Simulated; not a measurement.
**Molecular dynamics of BFH3N**

input.yaml

```yaml
crystal:
  periodic: [false, false, false]
  atoms:
    - { symbol: B, position_ang: [0.061681, 0.01802, -0.043802] }
    - { symbol: F, position_ang: [-0.032116, -0.644405, 1.141854] }
    - { symbol: "N", position_ang: [1.278814, 0.009008, -0.734809] }
    - { symbol: H, position_ang: [2.110074, -0.473893, -0.390495] }
    - { symbol: H, position_ang: [1.405935, 0.488272, -1.624341] }
    - { symbol: H, position_ang: [-0.909988, 0.602998, -0.478407] }
basis:
  gaussian: { orbitals: cc-pVDZ }
hamiltonian:
  xc: pbe
md:
  timestep: 0.5
  n_steps: 250
  ensemble: nvt_nose_hoover
  temperature: 1000.0
  initial_velocities: maxwell_boltzmann
  seed: 421610
```

Command:

```bash
$ dft run input.yaml --threads 1 --pin off --max-ram 2048MiB --backend cpu --events-out ev --progress --plain --runs-dir out
```

It starts from a relaxed structure.

Output, in part (one step line in 3, the closing report, with atoms numbered from 0):

```
md step     0: t =     0.00 fs  T =  1000.0 K  F+E_penalty+E_count = -4929.17397644 eV  E_kin = 0.517040 eV  conserved = -4928.65693644 eV  (22 SCF iters)
md step     3: t =     1.50 fs  T =   856.8 K  F+E_penalty+E_count = -4929.09876480 eV  E_kin = 0.443001 eV  conserved = -4928.65576642 eV  (27 SCF iters)
md step     6: t =     3.00 fs  T =   629.8 K  F+E_penalty+E_count = -4928.98106409 eV  E_kin = 0.325625 eV  conserved = -4928.65546854 eV  (28 SCF iters)
md step     9: t =     4.50 fs  T =   430.6 K  F+E_penalty+E_count = -4928.87794681 eV  E_kin = 0.222617 eV  conserved = -4928.65542341 eV  (28 SCF iters)
md step    12: t =     6.00 fs  T =   287.3 K  F+E_penalty+E_count = -4928.80341670 eV  E_kin = 0.148543 eV  conserved = -4928.65505460 eV  (28 SCF iters)
md step    15: t =     7.50 fs  T =   271.9 K  F+E_penalty+E_count = -4928.79579537 eV  E_kin = 0.140600 eV  conserved = -4928.65548931 eV  (29 SCF iters)
md step    18: t =     9.00 fs  T =   296.6 K  F+E_penalty+E_count = -4928.80856726 eV  E_kin = 0.153353 eV  conserved = -4928.65567702 eV  (29 SCF iters)
md step    21: t =    10.50 fs  T =   333.9 K  F+E_penalty+E_count = -4928.82700728 eV  E_kin = 0.172654 eV  conserved = -4928.65504879 eV  (29 SCF iters)
md step    24: t =    12.00 fs  T =   478.7 K  F+E_penalty+E_count = -4928.90240674 eV  E_kin = 0.247493 eV  conserved = -4928.65597515 eV  (28 SCF iters)
md step    27: t =    13.50 fs  T =   547.6 K  F+E_penalty+E_count = -4928.93768639 eV  E_kin = 0.283136 eV  conserved = -4928.65615504 eV  (27 SCF iters)
md step    30: t =    15.00 fs  T =   492.5 K  F+E_penalty+E_count = -4928.90773152 eV  E_kin = 0.254659 eV  conserved = -4928.65527195 eV  (29 SCF iters)
md step    33: t =    16.50 fs  T =   505.6 K  F+E_penalty+E_count = -4928.91391575 eV  E_kin = 0.261403 eV  conserved = -4928.65532932 eV  (29 SCF iters)
md step    36: t =    18.00 fs  T =   577.8 K  F+E_penalty+E_count = -4928.95126948 eV  E_kin = 0.298768 eV  conserved = -4928.65606757 eV  (28 SCF iters)
md step    39: t =    19.50 fs  T =   556.7 K  F+E_penalty+E_count = -4928.93908757 eV  E_kin = 0.287820 eV  conserved = -4928.65568654 eV  (28 SCF iters)
md step    42: t =    21.00 fs  T =   509.1 K  F+E_penalty+E_count = -4928.91347119 eV  E_kin = 0.263242 eV  conserved = -4928.65548815 eV  (26 SCF iters)
md step    45: t =    22.50 fs  T =   483.2 K  F+E_penalty+E_count = -4928.89940316 eV  E_kin = 0.249846 eV  conserved = -4928.65566608 eV  (28 SCF iters)
md step    48: t =    24.00 fs  T =   447.5 K  F+E_penalty+E_count = -4928.87970668 eV  E_kin = 0.231361 eV  conserved = -4928.65530469 eV  (28 SCF iters)
md step    51: t =    25.50 fs  T =   467.0 K  F+E_penalty+E_count = -4928.88901819 eV  E_kin = 0.241446 eV  conserved = -4928.65542081 eV  (29 SCF iters)
md step    54: t =    27.00 fs  T =   516.2 K  F+E_penalty+E_count = -4928.91383191 eV  E_kin = 0.266893 eV  conserved = -4928.65582311 eV  (28 SCF iters)
md step    57: t =    28.50 fs  T =   507.1 K  F+E_penalty+E_count = -4928.90774476 eV  E_kin = 0.262171 eV  conserved = -4928.65560628 eV  (28 SCF iters)
md step    60: t =    30.00 fs  T =   507.0 K  F+E_penalty+E_count = -4928.90597864 eV  E_kin = 0.262158 eV  conserved = -4928.65502258 eV  (28 SCF iters)
md step    63: t =    31.50 fs  T =   611.7 K  F+E_penalty+E_count = -4928.95982863 eV  E_kin = 0.316288 eV  conserved = -4928.65611907 eV  (28 SCF iters)
md step    66: t =    33.00 fs  T =   601.6 K  F+E_penalty+E_count = -4928.95304364 eV  E_kin = 0.311043 eV  conserved = -4928.65617903 eV  (28 SCF iters)
md step    69: t =    34.50 fs  T =   452.1 K  F+E_penalty+E_count = -4928.87336108 eV  E_kin = 0.233735 eV  conserved = -4928.65521986 eV  (27 SCF iters)
md step    72: t =    36.00 fs  T =   387.7 K  F+E_penalty+E_count = -4928.83879833 eV  E_kin = 0.200466 eV  conserved = -4928.65507315 eV  (28 SCF iters)
md step    75: t =    37.50 fs  T =   452.4 K  F+E_penalty+E_count = -4928.87160697 eV  E_kin = 0.233909 eV  conserved = -4928.65567477 eV  (27 SCF iters)
md step    78: t =    39.00 fs  T =   531.0 K  F+E_penalty+E_count = -4928.91045413 eV  E_kin = 0.274537 eV  conserved = -4928.65542353 eV  (28 SCF iters)
md step    81: t =    40.50 fs  T =   633.1 K  F+E_penalty+E_count = -4928.96175040 eV  E_kin = 0.327348 eV  conserved = -4928.65579299 eV  (28 SCF iters)
md step    84: t =    42.00 fs  T =   691.7 K  F+E_penalty+E_count = -4928.98978569 eV  E_kin = 0.357643 eV  conserved = -4928.65576688 eV  (28 SCF iters)
md step    87: t =    43.50 fs  T =   700.7 K  F+E_penalty+E_count = -4928.99184311 eV  E_kin = 0.362306 eV  conserved = -4928.65555583 eV  (29 SCF iters)
md step    90: t =    45.00 fs  T =   700.2 K  F+E_penalty+E_count = -4928.98936510 eV  E_kin = 0.362014 eV  conserved = -4928.65584315 eV  (29 SCF iters)
md step    93: t =    46.50 fs  T =   613.5 K  F+E_penalty+E_count = -4928.94249378 eV  E_kin = 0.317205 eV  conserved = -4928.65619572 eV  (29 SCF iters)
md step    96: t =    48.00 fs  T =   382.2 K  F+E_penalty+E_count = -4928.82004228 eV  E_kin = 0.197626 eV  conserved = -4928.65519925 eV  (29 SCF iters)
md step    99: t =    49.50 fs  T =   225.4 K  F+E_penalty+E_count = -4928.73736761 eV  E_kin = 0.116538 eV  conserved = -4928.65473365 eV  (29 SCF iters)
md step   102: t =    51.00 fs  T =   259.4 K  F+E_penalty+E_count = -4928.75465102 eV  E_kin = 0.134134 eV  conserved = -4928.65537359 eV  (29 SCF iters)
md step   105: t =    52.50 fs  T =   347.9 K  F+E_penalty+E_count = -4928.79924845 eV  E_kin = 0.179889 eV  conserved = -4928.65552104 eV  (30 SCF iters)
md step   108: t =    54.00 fs  T =   441.0 K  F+E_penalty+E_count = -4928.84541708 eV  E_kin = 0.228028 eV  conserved = -4928.65530669 eV  (30 SCF iters)
md step   111: t =    55.50 fs  T =   572.1 K  F+E_penalty+E_count = -4928.91114543 eV  E_kin = 0.295823 eV  conserved = -4928.65557501 eV  (30 SCF iters)
md step   114: t =    57.00 fs  T =   688.6 K  F+E_penalty+E_count = -4928.96843245 eV  E_kin = 0.356023 eV  conserved = -4928.65567911 eV  (29 SCF iters)
md step   117: t =    58.50 fs  T =   756.3 K  F+E_penalty+E_count = -4929.00005361 eV  E_kin = 0.391063 eV  conserved = -4928.65578819 eV  (29 SCF iters)
md step   120: t =    60.00 fs  T =   743.1 K  F+E_penalty+E_count = -4928.98950150 eV  E_kin = 0.384198 eV  conserved = -4928.65585325 eV  (26 SCF iters)
md step   123: t =    61.50 fs  T =   643.6 K  F+E_penalty+E_count = -4928.93413156 eV  E_kin = 0.332763 eV  conserved = -4928.65542643 eV  (28 SCF iters)
md step   126: t =    63.00 fs  T =   550.0 K  F+E_penalty+E_count = -4928.88264074 eV  E_kin = 0.284388 eV  conserved = -4928.65537453 eV  (28 SCF iters)
md step   129: t =    64.50 fs  T =   482.5 K  F+E_penalty+E_count = -4928.84522139 eV  E_kin = 0.249487 eV  conserved = -4928.65558451 eV  (28 SCF iters)
md step   132: t =    66.00 fs  T =   402.8 K  F+E_penalty+E_count = -4928.80144128 eV  E_kin = 0.208251 eV  conserved = -4928.65545819 eV  (28 SCF iters)
md step   135: t =    67.50 fs  T =   341.3 K  F+E_penalty+E_count = -4928.76735610 eV  E_kin = 0.176484 eV  conserved = -4928.65520401 eV  (28 SCF iters)
md step   138: t =    69.00 fs  T =   358.4 K  F+E_penalty+E_count = -4928.77404993 eV  E_kin = 0.185322 eV  conserved = -4928.65505247 eV  (27 SCF iters)
md step   141: t =    70.50 fs  T =   499.2 K  F+E_penalty+E_count = -4928.84437346 eV  E_kin = 0.258118 eV  conserved = -4928.65508091 eV  (26 SCF iters)
md step   144: t =    72.00 fs  T =   730.5 K  F+E_penalty+E_count = -4928.96104634 eV  E_kin = 0.377723 eV  conserved = -4928.65592967 eV  (28 SCF iters)
md step   147: t =    73.50 fs  T =   862.7 K  F+E_penalty+E_count = -4929.02432583 eV  E_kin = 0.446063 eV  conserved = -4928.65591033 eV  (28 SCF iters)
md step   150: t =    75.00 fs  T =   868.2 K  F+E_penalty+E_count = -4929.02129032 eV  E_kin = 0.448905 eV  conserved = -4928.65553144 eV  (28 SCF iters)
md step   153: t =    76.50 fs  T =   814.0 K  F+E_penalty+E_count = -4928.98796331 eV  E_kin = 0.420886 eV  conserved = -4928.65560752 eV  (28 SCF iters)
md step   156: t =    78.00 fs  T =   678.4 K  F+E_penalty+E_count = -4928.91294012 eV  E_kin = 0.350773 eV  conserved = -4928.65556353 eV  (28 SCF iters)
md step   159: t =    79.50 fs  T =   486.5 K  F+E_penalty+E_count = -4928.80916521 eV  E_kin = 0.251553 eV  conserved = -4928.65481366 eV  (29 SCF iters)
md step   162: t =    81.00 fs  T =   394.4 K  F+E_penalty+E_count = -4928.75870587 eV  E_kin = 0.203944 eV  conserved = -4928.65484901 eV  (30 SCF iters)
md step   165: t =    82.50 fs  T =   424.7 K  F+E_penalty+E_count = -4928.77161584 eV  E_kin = 0.219590 eV  conserved = -4928.65487509 eV  (30 SCF iters)
md step   168: t =    84.00 fs  T =   558.6 K  F+E_penalty+E_count = -4928.83765601 eV  E_kin = 0.288812 eV  conserved = -4928.65511015 eV  (30 SCF iters)
md step   171: t =    85.50 fs  T =   722.0 K  F+E_penalty+E_count = -4928.91814885 eV  E_kin = 0.373284 eV  conserved = -4928.65574912 eV  (30 SCF iters)
md step   174: t =    87.00 fs  T =   760.2 K  F+E_penalty+E_count = -4928.93248260 eV  E_kin = 0.393055 eV  conserved = -4928.65579431 eV  (28 SCF iters)
md step   177: t =    88.50 fs  T =   676.3 K  F+E_penalty+E_count = -4928.88307385 eV  E_kin = 0.349695 eV  conserved = -4928.65503825 eV  (29 SCF iters)
md step   180: t =    90.00 fs  T =   616.2 K  F+E_penalty+E_count = -4928.84772868 eV  E_kin = 0.318591 eV  conserved = -4928.65560054 eV  (29 SCF iters)
md step   183: t =    91.50 fs  T =   483.7 K  F+E_penalty+E_count = -4928.77497795 eV  E_kin = 0.250089 eV  conserved = -4928.65558361 eV  (28 SCF iters)
md step   186: t =    93.00 fs  T =   273.1 K  F+E_penalty+E_count = -4928.66227742 eV  E_kin = 0.141181 eV  conserved = -4928.65469337 eV  (29 SCF iters)
md step   189: t =    94.50 fs  T =   193.5 K  F+E_penalty+E_count = -4928.61902218 eV  E_kin = 0.100046 eV  conserved = -4928.65427388 eV  (29 SCF iters)
md step   192: t =    96.00 fs  T =   341.6 K  F+E_penalty+E_count = -4928.69438462 eV  E_kin = 0.176622 eV  conserved = -4928.65511865 eV  (29 SCF iters)
md step   195: t =    97.50 fs  T =   542.1 K  F+E_penalty+E_count = -4928.79468939 eV  E_kin = 0.280266 eV  conserved = -4928.65544827 eV  (26 SCF iters)
md step   198: t =    99.00 fs  T =   714.0 K  F+E_penalty+E_count = -4928.87821092 eV  E_kin = 0.369179 eV  conserved = -4928.65529189 eV  (27 SCF iters)
md step   201: t =   100.50 fs  T =   873.9 K  F+E_penalty+E_count = -4928.95456097 eV  E_kin = 0.451823 eV  conserved = -4928.65571408 eV  (27 SCF iters)
md step   204: t =   102.00 fs  T =   936.7 K  F+E_penalty+E_count = -4928.97915447 eV  E_kin = 0.484333 eV  conserved = -4928.65550133 eV  (27 SCF iters)
md step   207: t =   103.50 fs  T =   923.5 K  F+E_penalty+E_count = -4928.96423556 eV  E_kin = 0.477511 eV  conserved = -4928.65528551 eV  (28 SCF iters)
md step   210: t =   105.00 fs  T =   867.5 K  F+E_penalty+E_count = -4928.92784210 eV  E_kin = 0.448546 eV  conserved = -4928.65545266 eV  (28 SCF iters)
md step   213: t =   106.50 fs  T =   728.4 K  F+E_penalty+E_count = -4928.84877065 eV  E_kin = 0.376612 eV  conserved = -4928.65512113 eV  (27 SCF iters)
md step   216: t =   108.00 fs  T =   587.5 K  F+E_penalty+E_count = -4928.76966915 eV  E_kin = 0.303736 eV  conserved = -4928.65441376 eV  (25 SCF iters)
md step   219: t =   109.50 fs  T =   574.1 K  F+E_penalty+E_count = -4928.75861312 eV  E_kin = 0.296834 eV  conserved = -4928.65517548 eV  (29 SCF iters)
md step   222: t =   111.00 fs  T =   553.4 K  F+E_penalty+E_count = -4928.74301596 eV  E_kin = 0.286132 eV  conserved = -4928.65517854 eV  (27 SCF iters)
md step   225: t =   112.50 fs  T =   507.5 K  F+E_penalty+E_count = -4928.71421400 eV  E_kin = 0.262378 eV  conserved = -4928.65471351 eV  (28 SCF iters)
md step   228: t =   114.00 fs  T =   540.8 K  F+E_penalty+E_count = -4928.72692666 eV  E_kin = 0.279595 eV  conserved = -4928.65471810 eV  (28 SCF iters)
md step   231: t =   115.50 fs  T =   660.1 K  F+E_penalty+E_count = -4928.78352083 eV  E_kin = 0.341275 eV  conserved = -4928.65487315 eV  (27 SCF iters)
md step   234: t =   117.00 fs  T =   844.5 K  F+E_penalty+E_count = -4928.87227692 eV  E_kin = 0.436635 eV  conserved = -4928.65483172 eV  (24 SCF iters)
md step   237: t =   118.50 fs  T =  1045.2 K  F+E_penalty+E_count = -4928.96901606 eV  E_kin = 0.540424 eV  conserved = -4928.65613964 eV  (27 SCF iters)
md step   240: t =   120.00 fs  T =  1004.0 K  F+E_penalty+E_count = -4928.93827730 eV  E_kin = 0.519125 eV  conserved = -4928.65579094 eV  (27 SCF iters)
md step   243: t =   121.50 fs  T =   789.0 K  F+E_penalty+E_count = -4928.81832163 eV  E_kin = 0.407951 eV  conserved = -4928.65474169 eV  (27 SCF iters)
md step   246: t =   123.00 fs  T =   647.9 K  F+E_penalty+E_count = -4928.73941827 eV  E_kin = 0.334971 eV  conserved = -4928.65489309 eV  (27 SCF iters)
md step   249: t =   124.50 fs  T =   548.4 K  F+E_penalty+E_count = -4928.68349980 eV  E_kin = 0.283520 eV  conserved = -4928.65558146 eV  (27 SCF iters)
md step   250: t =   125.00 fs  T =   491.7 K  F+E_penalty+E_count = -4928.65252517 eV  E_kin = 0.254226 eV  conserved = -4928.65538254 eV  (25 SCF iters)
Total energy: -4928.65255347 eV, -181.1246405795 hartree
Atom 0 at     0.111831     0.031987     0.018238 Å, force    -1.449548     1.167454    -3.168236 eV/Å
Atom 1 at    -0.044049    -0.654350     1.111460 Å, force     0.421470    -1.059426     2.509669 eV/Å
Atom 2 at     1.270272     0.033084    -0.752719 Å, force    -0.182380    -0.180073     1.462890 eV/Å
Atom 3 at     1.960650    -0.379053    -0.128194 Å, force     1.314099    -0.398140    -1.087616 eV/Å
Atom 4 at     1.313214     0.148397    -1.764393 Å, force     0.476856     0.074470     0.372638 eV/Å
Atom 5 at    -0.862068     0.551131    -0.444247 Å, force    -0.580497     0.395715    -0.089345 eV/Å
Dipole moment:     0.361696    -0.009698    -0.272186 e Å
```

The run went to its last step. The conserved energy stayed within 0.45 meV per atom of its start (net change 0.26 meV per atom), so the integration is sound. The mean temperature of the second half is 37 % below the set value. A run of 0.12 ps of so small a system gives no equilibrium averages.

The same pairs are bonded in the first frame and the last. Pairs count as bonded within 1.25 times the sum of covalent radii (0.12 Å more for H–H).

Last frame:

```xyz
6
Properties=species:S:1:pos:R:3
B 0.112 0.032 0.018
F -0.044 -0.654 1.111
N 1.270 0.033 -0.753
H 1.961 -0.379 -0.128
H 1.313 0.148 -1.764
H -0.862 0.551 -0.444
```

The run took 6.4 min on 1 thread of Arm Neoverse N1 (shared host), peak memory 0.091 GiB.
